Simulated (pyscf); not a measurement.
Four-centre exchange: H₂N–Ti(NH₂)(Cl)–Cl + H₂ → H₂N–TiH(Cl)–Cl + NH₃

Gas phase, singlet surface, charge 0. Bonds broken: Ti1–N3, H10–H11. Bonds formed: Ti1–H10, N3–H11. Optimised with ωB97X-D3(BJ)/def2-SVP in PySCF.

Transition state (Å):

```xyz
11

Ti    -0.7870    -0.2847     0.4595
Cl    -0.5018     0.0564     2.6133
N      0.7236     0.4895    -0.6012
N     -2.4348    -0.1642    -0.3459
Cl    -0.5941    -2.4815     0.1498
H      0.7374     0.5305    -1.6176
H      1.6642     0.4270    -0.2137
H     -2.9439    -1.0061    -0.6087
H     -3.0071     0.6722    -0.4092
H     -1.0141     1.6053     0.3214
H     -0.1063     1.4073    -0.1438
```

One imaginary mode, 1416i cm⁻¹; descent along it reached the two sides named, in the forms told below.

```
bond     change  reactant side (Å)  saddle  product side
-------  ------  -----------------  ------  ------------
Ti1–N3   breaks              1.836   2.002         2.217
H10–H11  breaks              0.761   1.039         2.576
Ti1–H10   forms                3.4   1.909         1.666
N3–H11    forms                3.8   1.319         1.021
```

Electronic energies relative to the separated reactants (kJ/mol):

```json
[
 {"level": "ωB97X-D3(BJ)/def2-TZVP", "barrier": "118.9", "reaction energy": "+86.7", "reverse barrier": "32.2"},
 {"level": "PBE/def2-TZVP", "barrier": "104.1", "reaction energy": "+87.2", "reverse barrier": "16.9"},
 {"level": "r²SCAN/def2-TZVP", "barrier": "108.5", "reaction energy": "+94.1", "reverse barrier": "14.4"},
 {"level": "B3LYP-D3(BJ)/def2-TZVP", "barrier": "118.3", "reaction energy": "+88.2", "reverse barrier": "30.0"},
 {"level": "PBE0-D3(BJ)/def2-TZVP", "barrier": "104.8", "reaction energy": "+84.3", "reverse barrier": "20.5"},
 {"level": "M06-2X/def2-TZVP", "barrier": "123.3", "reaction energy": "+89.7", "reverse barrier": "33.7"},
 {"level": "ωB97M-D3(BJ)/def2-TZVP", "barrier": "119.6", "reaction energy": "+75.9", "reverse barrier": "43.7"},
 {"level": "HF/def2-TZVP", "barrier": "169.5", "reaction energy": "+58.8", "reverse barrier": "110.7"}
]
```

With ωB97M-D3(BJ)/def2-TZVP energies and thermal terms (ideal gas, 1 atm, RRHO with modes under 100 cm⁻¹ raised to 100, one conformer, R ln 2 for rigid chiral ones), in kJ/mol:

```
T (K)    ΔH‡    ΔG‡     ΔH     ΔG
-----  -----  -----  -----  -----
298    125.6  164.0  +87.8  +79.4
600    120.6  205.2  +81.6  +73.5
900    119.1  248.0  +77.0  +70.4
1200   119.4  291.0  +73.9  +68.7
```

On the product side the descent ends in an adduct with a N–Ti contact, 87.6 kJ/mol under the separated species and 119.8 kJ/mol under the saddle at ωB97X-D3(BJ)/def2-TZVP. What is counted as broken (N–Ti) persists as a longer contact in the product adduct; parting that adduct is a step of its own. At the saddle there is also a short H–Ti contact that neither side keeps. This is the saddle that the search found; another between the same sides may lie lower.
